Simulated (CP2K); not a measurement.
# C4H10S (diethyl sulfide) at MP2/6-31G(d) (spherical functions)

Aim: the energy change on altering one bond length of C4H10S (diethyl sulfide) at MP2/6-31G* (spherical functions), from 2 runs. 

The results are computed with CP2K 2026.2.

### Step 1. The molecule

C4H10S: 15 atoms, total charge 0, spin state singlet. SMILES: `CCSCC`. The coordinates come from a PBE0-D4/def2-TZVP relaxation. This is one conformer, not always the lowest.

Bond lengths: C1–C2 1.515 Å, C2–S3 1.806 Å, S3–C4 1.806 Å, C4–C5 1.515 Å, C1–H6 1.092 Å, C1–H7 1.094 Å, C1–H8 1.092 Å, C2–H9 1.093 Å, C2–H10 1.093 Å, C4–H11 1.093 Å, C4–H12 1.093 Å, C5–H13 1.092 Å, C5–H14 1.092 Å, C5–H15 1.094 Å. Some angles: C1–C2–S3 114.8°, C2–S3–C4 102.2°, S3–C4–C5 114.8°, C1–C2–H9 110.6°, C1–C2–H10 111.2°, S3–C2–H9 103.6°, S3–C2–H10 109.5°, C2–C1–H6 110.9°, C2–C1–H7 110.4°, C2–C1–H8 111.6°.

### Step 2. A single-point energy at MP2/6-31G(d) (spherical functions)

qs.inp

```
&GLOBAL
  PROJECT qs
  RUN_TYPE ENERGY
  PRINT_LEVEL MEDIUM
&END GLOBAL
&FORCE_EVAL
  METHOD QS
  &DFT
    BASIS_SET_FILE_NAME ./6_31gs.basis
    POTENTIAL_FILE_NAME POTENTIAL
    &QS
      METHOD GAPW
      EPS_DEFAULT 1.0E-10
    &END QS
    &MGRID
      CUTOFF 280
      REL_CUTOFF 50
      NGRIDS 4
    &END MGRID
    &POISSON
      PERIODIC NONE
      POISSON_SOLVER MULTIPOLE
    &END POISSON
    &SCF
      SCF_GUESS ATOMIC
      EPS_SCF 1.0E-07
      MAX_SCF 100
      ADDED_MOS 10
      &DIAGONALIZATION
        ALGORITHM STANDARD
      &END DIAGONALIZATION
      &MIXING
        METHOD DIRECT_P_MIXING
        ALPHA 0.4
      &END MIXING
    &END SCF
    &XC
      &XC_FUNCTIONAL NONE
      &END XC_FUNCTIONAL
      &HF
        FRACTION 1
        &SCREENING
          EPS_SCHWARZ 1.0E-10
        &END SCREENING
        &MEMORY
          MAX_MEMORY 1050
        &END MEMORY
      &END HF
      &WF_CORRELATION
        &MP2
          METHOD DIRECT_CANONICAL
        &END MP2
        MEMORY 900
      &END WF_CORRELATION
    &END XC
    &PRINT
      &MOMENTS
        PERIODIC F
        REFERENCE COM
        MAX_MOMENT 1
      &END MOMENTS
      &MO ON
        ENERGIES T
        OCCUPATION_NUMBERS T
        NDIGITS 6
        &EACH
          QS_SCF 0
        &END EACH
        ADD_LAST NUMERIC
      &END MO
      &LOWDIN ON
      &END LOWDIN
      &HIRSHFELD OFF
      &END HIRSHFELD
    &END PRINT
  &END DFT
  &SUBSYS
    &CELL
      ABC 12.3 10.1 10.4
      PERIODIC NONE
    &END CELL
    &COORD
      UNIT bohr
      C     -3.7293745     0.1458869    -0.4255663
      C     -1.7183280    -1.4760651    -1.6608803
      S      0.4437077    -2.9799091     0.5100371
      C      1.9777874    -0.3025452     1.9689056
      C      3.4999618     1.3341466     0.1787681
      H     -4.8055735    -0.9435403     0.9565794
      H     -5.0395216     0.8785337    -1.8464514
      H     -2.9048870     1.7691616     0.5468867
      H     -2.5807990    -3.0621122    -2.6643249
      H     -0.6504437    -0.4023227    -3.0651358
      H      0.5803349     0.8159837     2.9993733
      H      3.2072432    -1.1616146     3.3892238
      H      4.9093195     0.2112714    -0.8254324
      H      2.2948834     2.2468844    -1.2266212
      H      4.4746825     2.8302428     1.2200072
    &END COORD
    &TOPOLOGY
      &CENTER_COORDINATES
      &END CENTER_COORDINATES
    &END TOPOLOGY
    &KIND C
      BASIS_SET 6-31Gs
      POTENTIAL ALL
      LEBEDEV_GRID 194
      RADIAL_GRID 100
    &END KIND
    &KIND S
      BASIS_SET 6-31Gs
      POTENTIAL ALL
      LEBEDEV_GRID 194
      RADIAL_GRID 100
    &END KIND
    &KIND H
      BASIS_SET 6-31Gs
      POTENTIAL ALL
      LEBEDEV_GRID 194
      RADIAL_GRID 100
    &END KIND
  &END SUBSYS
&END FORCE_EVAL
```

Started as:

```bash
OMP_NUM_THREADS=1 cp2k.psmp -i qs.inp > qs.out 2>&1
```

Standard output:

```text
CP2K| version string:                                       CP2K version 2026.2
[...]
 GLOBAL| Method name                                                        CP2K
[...]
 GLOBAL| Run type                                                         ENERGY
[...]
 DFT| Spin restricted Kohn-Sham (RKS) calculation                            RKS
 DFT| Multiplicity                                                             1
[...]
 DFT| Charge                                                                   0
[...]
 QS| Method:                                                                GAPW
[...]
 QS| Density cutoff [a.u.]:                                                140.0
[...]
 QS| Relative density cutoff [a.u.]:                                        25.0
[...]
                             - Atoms:                                         15
[...]
                             - Spherical basis functions:                     94
[...]
 Number of electrons:                                                         50
[...]
     1 P_Mix/Diag. 0.40E+00    5.5     0.40265674      -556.4873386296 -5.56E+02
[...]
    16 DIIS/Diag.  0.63E-07    0.6     0.00000008      -554.7992650190 -3.41E-13
  *** SCF run converged in    16 steps ***
[...]
  Overlap energy of the core charge distribution:               0.00000836344652
  Self energy of the core charge distribution:               -302.49921819373878
  Core Hamiltonian energy:                                   -252.58733160288674
  Hartree energy:                                              89.48546275553889
  Exchange-correlation energy:                                  0.00000000000000
  Hartree-Fock Exchange energy:                               -49.40388065584816
[...]
                     Mulliken Population Analysis
 #  Atom  Element  Kind  Atomic population                           Net charge
       1     C        1          6.489113                             -0.489113
       2     C        1          6.485257                             -0.485257
       3     S        2         15.879927                              0.120073
       4     C        1          6.485452                             -0.485452
       5     C        1          6.488996                             -0.488996
       6     H        3          0.817543                              0.182457
       7     H        3          0.829204                              0.170796
       8     H        3          0.832366                              0.167634
       9     H        3          0.800186                              0.199814
      10     H        3          0.806484                              0.193516
      11     H        3          0.806356                              0.193644
      12     H        3          0.800566                              0.199434
[...]
  Dipole moment [Debye]
    X= -0.2707451E+00 Y=  0.1833068E+01 Z= -0.3115742E+00  Total=      1.8789680
[...]
 ENERGY| Total FORCE_EVAL ( QS ) energy [hartree]           -555.461830518116244
[...]
```

It took 23 s on 1 thread of Arm Neoverse V1, shared host; peak memory 0.68 GiB.

### Step 3. The distorted shape, same level

calc.inp

```
&GLOBAL
 PROJECT_NAME calc
 RUN_TYPE ENERGY
 PRINT_LEVEL MEDIUM
&END GLOBAL
&FORCE_EVAL
 METHOD QS
 &DFT
  BASIS_SET_FILE_NAME ./6_31gs.basis
  POTENTIAL_FILE_NAME POTENTIAL
  CHARGE 0
  MULTIPLICITY 1
  &QS
   METHOD GAPW
   EPS_DEFAULT 1.0E-10
  &END QS
  &MGRID
   CUTOFF 280
   REL_CUTOFF 50
   NGRIDS 4
  &END MGRID
  &POISSON
   PERIODIC NONE
   POISSON_SOLVER MULTIPOLE
  &END POISSON
  &SCF
   SCF_GUESS ATOMIC
   EPS_SCF 1.0E-07
   MAX_SCF 80
   ADDED_MOS 5
   &DIAGONALIZATION
    ALGORITHM STANDARD
   &END DIAGONALIZATION
   &MIXING
    METHOD DIRECT_P_MIXING
    ALPHA 0.4
   &END MIXING
  &END SCF
  &XC
   &XC_FUNCTIONAL NONE
   &END XC_FUNCTIONAL
   &HF
    FRACTION 1
    &SCREENING
     EPS_SCHWARZ 1.0E-10
     SCREEN_ON_INITIAL_P F
    &END SCREENING
    &INTERACTION_POTENTIAL
     POTENTIAL_TYPE COULOMB
    &END INTERACTION_POTENTIAL
    &MEMORY
     MAX_MEMORY 1050
    &END MEMORY
   &END HF
   &WF_CORRELATION
    &MP2
     METHOD DIRECT_CANONICAL
    &END MP2
    MEMORY 900
   &END WF_CORRELATION
  &END XC
  &PRINT
   &MOMENTS
    PERIODIC F
    REFERENCE COM
    MAX_MOMENT 1
   &END MOMENTS
   &MO ON
    ENERGIES T
    OCCUPATION_NUMBERS T
    NDIGITS 6
    &EACH
     QS_SCF 0
    &END EACH
    ADD_LAST NUMERIC
   &END MO
   &LOWDIN ON
   &END LOWDIN
   &HIRSHFELD OFF
   &END HIRSHFELD
  &END PRINT
 &END DFT
 &SUBSYS
  &CELL
   ABC [angstrom] 12.6 10.1 10.4
   PERIODIC NONE
  &END CELL
  &COORD
   C     -2.292790     0.334714    -0.029072
   C     -0.909300    -0.781100    -0.878900
   S      0.234800    -1.576900     0.269900
   C      1.046600    -0.160100     1.041900
   C      1.852100     0.706000     0.094600
   H     -2.862290    -0.241786     0.702328
   H     -2.986090     0.722414    -0.780972
   H     -1.856490     1.193714     0.485528
   H     -1.365700    -1.620400    -1.409900
   H     -0.344200    -0.212900    -1.622000
   H      0.307100     0.431800     1.587200
   H      1.697200    -0.614700     1.793500
   H      2.597900     0.111800    -0.436800
   H      1.214400     1.189000    -0.649100
   H      2.367900     1.497700     0.645600
  &END COORD
  &TOPOLOGY
   &CENTER_COORDINATES
   &END CENTER_COORDINATES
  &END TOPOLOGY
  &KIND C
   BASIS_SET 6-31Gs
   POTENTIAL ALL
   LEBEDEV_GRID 194
   RADIAL_GRID 100
  &END KIND
  &KIND S
   BASIS_SET 6-31Gs
   POTENTIAL ALL
   LEBEDEV_GRID 194
   RADIAL_GRID 100
  &END KIND
  &KIND H
   BASIS_SET 6-31Gs
   POTENTIAL ALL
   LEBEDEV_GRID 194
   RADIAL_GRID 100
  &END KIND
 &END SUBSYS
&END FORCE_EVAL
```

Started as:

```bash
OMP_NUM_THREADS=1 cp2k.psmp calc.inp > calc.out
```

Standard output (excerpt; [...] marks lines left out):

```text
CP2K| version string:                                       CP2K version 2026.2
[...]
 GLOBAL| Method name                                                        CP2K
[...]
 GLOBAL| Run type                                                         ENERGY
[...]
 DFT| Spin restricted Kohn-Sham (RKS) calculation                            RKS
 DFT| Multiplicity                                                             1
[...]
 DFT| Charge                                                                   0
[...]
 QS| Method:                                                                GAPW
[...]
 QS| Density cutoff [a.u.]:                                                140.0
[...]
 QS| Relative density cutoff [a.u.]:                                        25.0
[...]
                             - Atoms:                                         15
[...]
                             - Spherical basis functions:                     94
[...]
 Number of electrons:                                                         50
[...]
     1 P_Mix/Diag. 0.40E+00    5.3     0.40157616      -555.9408756961 -5.56E+02
[...]
    19 DIIS/Diag.  0.50E-07    0.6     0.00000003      -554.7411656568  0.00E+00
  *** SCF run converged in    19 steps ***
[...]
  Overlap energy of the core charge distribution:               0.00000828255018
  Self energy of the core charge distribution:               -302.49921819373878
  Core Hamiltonian energy:                                   -252.99215684537560
  Hartree energy:                                              89.87254635506635
  Exchange-correlation energy:                                  0.00000000000000
  Hartree-Fock Exchange energy:                               -49.25043377481053
[...]
                     Mulliken Population Analysis
 #  Atom  Element  Kind  Atomic population                           Net charge
       1     C        1          6.511666                             -0.511666
       2     C        1          6.498473                             -0.498473
       3     S        2         15.864298                              0.135702
       4     C        1          6.478591                             -0.478591
[...]
  Dipole moment [Debye]
    X= -0.2156131E+00 Y=  0.1825296E+01 Z= -0.1833340E+00  Total=      1.8471071
[...]
 ENERGY| Total FORCE_EVAL ( QS ) energy [hartree]           -555.406325643637274
[...]
```

It took 25 s on 1 thread of Arm Neoverse V1, shared host; peak memory 0.69 GiB.

### Step 4. Results

Level: MP2/6-31G* (spherical functions).

| quantity | value |
| --- | --- |
| first shape: total energy | -555.46183 Eh |
| first shape: dipole moment (of the density that the program reports) | 1.88 D |
| first shape: HOMO energy (Hartree–Fock orbitals) | -9.00 eV |
| first shape: LUMO energy (Hartree–Fock orbitals) | 5.55 eV |
| first shape: HOMO–LUMO gap (Hartree–Fock orbitals) | 14.55 eV |
| first shape: correlation energy | -662.6 mEh |
| distorted shape: total energy | -555.40633 Eh |
| distorted shape: dipole moment (of the density that the program reports) | 1.85 D |
| distorted shape: HOMO energy (Hartree–Fock orbitals) | -8.78 eV |
| distorted shape: LUMO energy (Hartree–Fock orbitals) | 4.96 eV |
| distorted shape: HOMO–LUMO gap (Hartree–Fock orbitals) | 13.73 eV |
| distorted shape: correlation energy | -665.2 mEh |
| energy change with the C1–C2 bond stretched from 1.515 to 1.970 Å | 1.510 eV |

What this shows: With the C1–C2 bond stretched from 1.515 to 1.970 Å the energy rises by 1.51 eV (35 kcal/mol). The first shape isn't relaxed at this level, so the change isn't measured from a minimum.
